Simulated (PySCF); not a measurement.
## Dipole moment and polarisability of 1-aminopyrrolidine

1-aminopyrrolidine, C₄H₁₀N₂.
Structure used (GFN2-xTB, normal-mode sample at 600 K), in Å, numbered top down from 1:
```xyz
16
C4H10N2 angstrom
N      1.9410    0.3907    0.2157
N      0.8594    0.0612   -0.6424
C      0.1570   -1.1627   -0.3486
C     -1.0627   -0.7064    0.3698
C     -0.9825    0.7881    0.4534
C     -0.1760    1.0014   -0.8138
H      2.8188   -0.0473   -0.2684
H      1.7111    0.0193    1.1564
H      0.7793   -1.7347    0.3637
H     -0.0609   -1.7552   -1.2366
H     -1.8244   -1.0598   -0.3103
H     -1.0601   -1.1909    1.3408
H     -1.9695    1.3172    0.6988
H     -0.1136    0.9873    1.2308
H     -0.7679    0.6676   -1.7387
H      0.3678    1.9692   -0.7221
```

Level: CAM-B3LYP/def2-SVPD (PySCF), static field, nuclei fixed, core orbitals frozen in the response. The polarisability tensor in these axes (au):

```
x   69.82 -0.05  0.82
y   -0.05 62.91  0.65
z    0.82  0.65 59.30
```

Task: Diagonalise the tensor; give its mean and Δα, where Δα² is half the sum of the squared differences of the eigenvalues.

Result: Principal values 59.13, 63.02 and 69.88 au; mean 64.01 au = 9.49 Å³ = 10.55 × 10⁻⁴⁰ C²·m²/J; Δα = 9.43 au (15 % of the mean).

Task: What is the dipole moment, and where does it point?

Result: (-0.30, -1.36, 0.68) D, 1.55 D in size, pointing from the negative to the positive side. Measured along this direction, the outermost atoms are H16 at the negative end and H12 at the positive end.

Task: Give the principal axes and the span of the nuclei along them.

Result: Largest value along (1.00, 0.00, 0.08), where the nuclei span 4.70 Å; middle along (-0.01, 0.99, 0.17), 3.75 Å; least along (-0.08, -0.17, 0.98), 3.36 Å. The response follows the extents in order.

Task: In a dilute gas of rigid molecules at 400 K, how does the orientational term μ²/3kT compare with the electronic polarisability?

Result: In Gaussian units μ²/3kT = 14.48 Å³ against 9.49 Å³, a ratio of 1.53; the Debye molar polarisation (4π/3)N_A(α + μ²/3kT) is 60.4 cm³/mol, leaving out the vibrational part.

Task: What would n − 1 = 2πNα be for an ideal gas of these molecules at 500 K and 1 atm, electronic part alone?

Result: N = p/kT = 1.4678 × 10¹⁹ cm⁻³, so n − 1 = 2π × N × 9.49 × 10⁻²⁴ cm³ = 875 × 10⁻⁶ at long wavelengths.

Task: Find the Langevin capture rate constant for H3+ (3.023 u) meeting this molecule (86.084 u), k = 2.342 × 10⁻⁹ cm³/s × √(α in Å³ / reduced mass in u).

Result: The reduced mass is 2.92 u, so k = 4.22 × 10⁻⁹ cm³/s. The formula leaves out the permanent dipole, which adds to the capture rate.

The geometry is no minimum: it is one classical normal-mode sample at 600 K about the GFN2-xTB minimum, 1.38 eV above it at that level.

Run time: the TDDFT CAM-B3LYP/def2-SVPD run behind this (16 atoms in its input) took 52 s on one thread (processor not recorded).
